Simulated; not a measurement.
Program: an electronic-structure code.

The input (input.yaml):

```yaml
crystal:
  periodic: [false, false, false]
  atoms:
    - { symbol: C, position_ang: [-1.432003, 0.9044, -1.480944] }
    - { symbol: C, position_ang: [-0.463092, 0.598726, -0.837812] }
    - { symbol: "N", position_ang: [0.641419, 0.220299, -0.068197] }
    - { symbol: C, position_ang: [0.331914, -0.784295, 1.015375] }
    - { symbol: H, position_ang: [-2.293927, 1.187595, -2.066479] }
    - { symbol: H, position_ang: [1.062857, 1.063196, 0.356786] }
    - { symbol: H, position_ang: [1.372968, -0.162059, -0.690557] }
    - { symbol: H, position_ang: [-0.072014, -1.683555, 0.536601] }
    - { symbol: H, position_ang: [-0.412183, -0.3393, 1.685708] }
    - { symbol: H, position_ang: [1.26407, -1.005016, 1.54952] }
total_charge: 1
magnetization:
  spin_polarized: true
basis:
  gaussian: { orbitals: def2-SVP }
hamiltonian:
  xc: pbe0
  dispersion: d4
neb:
  order_check: false
  images: 7
  f_tol: 0.03
  max_iterations: 8
  spring: 20.0
  final_atoms:
    - { symbol: C, position_ang: [-1.09675409, -0.00460162, -0.37948876] }
    - { symbol: C, position_ang: [-0.0018076, 0.25306656, -1.09426518] }
    - { symbol: "N", position_ang: [0.93181413, 0.0690876, 0.04007174] }
    - { symbol: C, position_ang: [-0.31283919, -0.22982343, 0.88043733] }
    - { symbol: H, position_ang: [-2.16272753, -0.04255261, -0.60341353] }
    - { symbol: H, position_ang: [1.4624176, 0.90381281, 0.32813981] }
    - { symbol: H, position_ang: [1.59747188, -0.71247181, -0.04539133] }
    - { symbol: H, position_ang: [0.30065194, 0.51364354, -2.10952291] }
    - { symbol: H, position_ang: [-0.43279243, 0.50082582, 1.69426775] }
    - { symbol: H, position_ang: [-0.28542571, -1.25099586, 1.28916608] }
  initial_path: idpp
  optimiser: cg
```

Run as:

```bash
$ dft run input.yaml --threads 2 --pin off --max-ram 3072MiB --backend cpu --events-out ev --progress --plain --runs-dir out
```

**Question.** What happens when this is run?

**Answer.** The input was rejected before any iteration.

```
Error: YAML parse error: error: line 40 column 14: unknown variant `cg`, expected one of quadratic_models, fire, lbfgs
  --> <input>:40:14
   |
38 |     - { symbol: H, position_ang: [-0.28542571, -1.25099586, 1.28916608] }
39 |   initial_path: idpp
40 |   optimiser: cg
   |              ^ unknown variant `cg`, expected one of quadratic_models, fire, lbfgs
```

The PBE0-D4/def2-SVP path search behind this (10 atoms in its input) lasted 0.02 s of wall time on 2 threads of Arm Neoverse V1. The host was shared, so the time is rough. The program was a development build.
